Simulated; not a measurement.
The gradient vanishes at this geometry of C2H4.

```xyz
6

C     -0.6605     0.0315    -0.0101
C      0.6606    -0.0315     0.0101
H     -1.2736    -0.8476     0.1448
H     -1.1823     0.9646    -0.1824
H      1.2736     0.8474    -0.1457
H      1.1823    -0.9645     0.1833
```
Charge 0, spin multiplicity 1.

Problem. Is this stationary point a minimum or a saddle point for r2SCANh/def2-TZVP, unrestricted? Give the evidence from the Hessian.

Solution. Minimum. Modes (cm⁻¹): 837, 982, 984, 1085, 1252, 1391, 1480, 1703, 3150, 3164, 3225, 3255. No other multiplicity that converged ends lower. At this point <S²> = 0.00.
